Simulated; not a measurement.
Born–Oppenheimer molecular dynamics of C3H4F (8 atoms, charge 0, multiplicity 2). It starts at the highest image of a converged band. Of that band: The profile has 2 maxima (images 2, 5) with wells between them (image 3): this band takes more than one step, which may be the mechanism or a detour left from its start path. Neighbouring images differ by up to 2.1 eV, so the band resolves the path poorly. A vibrational analysis at the climbing image gives one clearly imaginary mode, 1783i cm⁻¹: a first-order saddle point.

The calculation used UKS LDA/STO-3G.

| Item | Value |
| --- | --- |
| ensemble | NVE (velocity Verlet) |
| time step | 0.5 fs |
| steps asked | 200 |
| starting velocities drawn for | 100 K |
| seed | 2652 |

First frame:

```xyz
8
Properties=species:S:1:pos:R:3
C 0.387 0.777 -0.904
C -0.610 0.028 -0.416
C 0.150 -0.518 0.796
F 0.369 -1.866 0.915
H 0.460 1.476 -1.761
H -1.653 -0.139 -0.718
H -0.111 -0.049 1.782
H 1.100 0.233 0.250
```

Problem. How far do the bonds stretch over the last three quarters of this one trajectory? (Pairs bonded in most of those frames.)

Solution. 
| bond | mean (Å) | spread (Å) | shortest | longest |
| --- | --- | --- | --- | --- |
| C1–C2 | 1.322 | 0.013 | 1.30 | 1.35 |
| C1–H5 | 1.107 | 0.014 | 1.09 | 1.14 |
| C2–C3 | 1.565 | 0.034 | 1.50 | 1.61 |
| C2–H6 | 1.116 | 0.007 | 1.10 | 1.13 |
| C3–F4 | 1.400 | 0.023 | 1.35 | 1.44 |
| C3–H7 | 1.127 | 0.016 | 1.09 | 1.17 |
| C3–H8 | 1.127 | 0.024 | 1.08 | 1.17 |

Mean temperature of the second half: 792 K. The conserved energy stayed within 0.096 meV per atom of its start (net change -0.065 meV per atom), so the integration is sound. The system heated up, since it started high on the potential surface and ran downhill. A run of 0.1 ps of so small a system gives no equilibrium averages. Limits of this set-up: minimal basis.

Run time: 2.7 min on 1 thread of Arm Neoverse V2, with other jobs on the host, peak memory 0.083 GiB.
